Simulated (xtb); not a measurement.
# C2H5B (SMILES B1CC1) at GFN1-xTB

What is the vertical ionisation energy of C2H5B at GFN1-xTB? 

The results are computed with xtb 6.7.1 later snapshot.

11 further runs of the same task are left out: 11 set aside as unsound or not needed.

### 1 Starting point

C2H5B has 8 atoms, charge 0, and is taken as a singlet. SMILES: `B1CC1`. Geometry: relaxed at GFN2-xTB.

Bond lengths: B1–C2 1.535 Å, B1–C3 1.534 Å, C2–C3 1.529 Å, B1–H4 1.154 Å, C2–H5 1.083 Å, C2–H6 1.082 Å, C3–H7 1.082 Å, C3–H8 1.082 Å. Some angles: B1–C2–C3 60.1°, C2–B1–C3 59.7°, B1–C3–C2 60.1°, B1–C2–H5 121.5°, B1–C2–H6 121.6°, C3–C2–H5 117.0°, C3–C2–H6 117.0°, C2–B1–H4 150.1°, C3–B1–H4 150.1°, B1–C3–H7 121.6°.

### 2 Energy and gradient at GFN1-xTB

Input file geom.xyz:

```xyz
8
C2H5B
B     -0.89275000    -0.10525000    -0.52164000
C      0.09739000     0.76986000     0.25870000
C      0.40294000    -0.71095000     0.03423000
H     -1.88353000    -0.22194000    -1.10157000
H      0.73734000     1.48513000    -0.24234000
H     -0.10050000     1.08217000     1.27593000
H      0.40010000    -1.35064000     0.90728000
H      1.23901000    -0.94837000    -0.61059000
```

Started as:

```sh
$ xtb geom.xyz -c 0 --json --gfn 1 --grad > run.log 2> xtb.err
```

Output, cut to the lines that bear on the results:

```text
* xtb version 6.7.1
[...]
          :  # basis functions                  22          :
[...]
          :  # electrons                        16          :
[...]
          :  Hamiltonian                  GFN1-xTB          :
[...]
          :  net charge                          0          :
          :  unpaired electrons                  0          :
[...]
   *** convergence criteria satisfied after 10 iterations ***
[...]
         ::                     SUMMARY                     ::
         :::::::::::::::::::::::::::::::::::::::::::::::::::::
         :: total energy              -8.260356136424 Eh    ::
         :: gradient norm              0.017216334116 Eh/a0 ::
         :: HOMO-LUMO gap              3.825559875431 eV    ::
         ::.................................................::
         :: SCC energy                -8.396263789167 Eh    ::
         :: -> electrostatic           0.002066071733 Eh    ::
         :: repulsion energy           0.137500088080 Eh    ::
         :: dispersion energy         -0.001592435337 Eh    ::
         :: halogen bond corr.         0.000000000000 Eh    ::
         :: add. restraining           0.000000000000 Eh    ::
         :: total charge               0.000000000000 e     ::
         :::::::::::::::::::::::::::::::::::::::::::::::::::::
[...]
         8        2.0000           -0.4125785             -11.2268 (HOMO)
         9                         -0.2719917              -7.4013 (LUMO)
[...]
     #   Z sym  total        # sym  WBO       # sym  WBO       # sym  WBO
 ---------------------------------------------------------------------------
     1   5      3.107 --     3      1.030     2      1.030     4      0.960
     2   6      3.930 --     1      1.030     6      0.962     5      0.961
                             3      0.955
     3   6      3.930 --     1      1.030     8      0.962     7      0.961
                             2      0.955
     4   1      0.999 --     1      0.960
     5   1      1.004 --     2      0.961
     6   1      1.004 --     2      0.962
     7   1      1.004 --     3      0.961
     8   1      1.004 --     3      0.962
 ---------------------------------------------------------------------------
[...]
          | TOTAL ENERGY               -8.260356136424 Eh   |
          | GRADIENT NORM               0.017216334116 Eh/α |
          | HOMO-LUMO GAP               3.825559875431 eV   |
           -------------------------------------------------
[...]
```

Standard error:

```text
normal termination of xtb
```

It took 0.022 s on 1 thread of Arm Neoverse V1, shared host.

### 3 The doublet cation, same level

Input file in.coord:

```
$coord angs
    -0.8927500    -0.1052500    -0.5216400  B
     0.0973900     0.7698600     0.2587000  C
     0.4029400    -0.7109500     0.0342300  C
    -1.8835300    -0.2219400    -1.1015700  H
     0.7373400     1.4851300    -0.2423400  H
    -0.1005000     1.0821700     1.2759300  H
     0.4001000    -1.3506400     0.9072800  H
     1.2390100    -0.9483700    -0.6105900  H
$end
```

Started as:

```sh
$ xtb --json --gfn 1 --grad --chrg 1 --uhf 1 -- in.coord | tee xtb.out
```

Output, cut to the lines that bear on the results:

```text
* xtb version 6.7.1
[...]
          :  # basis functions                  22          :
[...]
          :  # electrons                        15          :
[...]
          :  Hamiltonian                  GFN1-xTB          :
[...]
          :  net charge                          1          :
          :  unpaired electrons                  1          :
[...]
   *** convergence criteria satisfied after 11 iterations ***
[...]
         ::                     SUMMARY                     ::
         :::::::::::::::::::::::::::::::::::::::::::::::::::::
         :: total energy              -7.709411692611 Eh    ::
         :: gradient norm              0.080737178834 Eh/a0 ::
         :: HOMO-LUMO gap              3.772763482763 eV    ::
         ::.................................................::
         :: SCC energy                -7.845319345354 Eh    ::
         :: -> electrostatic           0.130064225903 Eh    ::
         :: repulsion energy           0.137500088080 Eh    ::
         :: dispersion energy         -0.001592435337 Eh    ::
         :: halogen bond corr.         0.000000000000 Eh    ::
         :: add. restraining           0.000000000000 Eh    ::
         :: total charge               1.000000000000 e     ::
         :::::::::::::::::::::::::::::::::::::::::::::::::::::
[...]
         8        1.0001           -0.6898881             -18.7728 (HOMO)
         9                         -0.5512416             -15.0000 (LUMO)
[...]
          | TOTAL ENERGY               -7.709411692611 Eh   |
          | GRADIENT NORM               0.080737178834 Eh/α |
          | HOMO-LUMO GAP               3.772763482763 eV   |
           -------------------------------------------------
[...]
```

Standard error:

```text
normal termination of xtb
```

It took 0.022 s on 1 thread of Arm Neoverse V1, shared host.

### 4 Summary of results

Level: GFN1-xTB.

| quantity | value |
| --- | --- |
| singlet C2H5B: total energy | -8.26036 Eh |
| singlet C2H5B: dipole moment | 0.07 D |
| singlet C2H5B: HOMO energy | -11.23 eV |
| singlet C2H5B: LUMO energy | -7.40 eV |
| singlet C2H5B: HOMO–LUMO gap | 3.83 eV |
| singlet C2H5B: dispersion energy | -4.18 kJ/mol |
| singlet C2H5B: largest force on an atom | 0.555 eV/Å |
| doublet cation: total energy | -7.70941 Eh |
| doublet cation: HOMO energy (partly filled) | -18.77 eV |
| doublet cation: LUMO energy | -15.00 eV |
| doublet cation: dispersion energy | -4.18 kJ/mol |
| doublet cation: largest force on an atom | 2.415 eV/Å |
| vertical ionisation energy (to the doublet cation) | 14.992 eV |

**Reading.** The vertical ionisation energy comes to 14.99 eV (1447 kJ/mol). The largest force (singlet C2H5B) is 0.56 eV/Å: the shape isn't a stationary point for this species at this level. No empirical shift is applied, and without it xTB methods put this difference several eV too high.
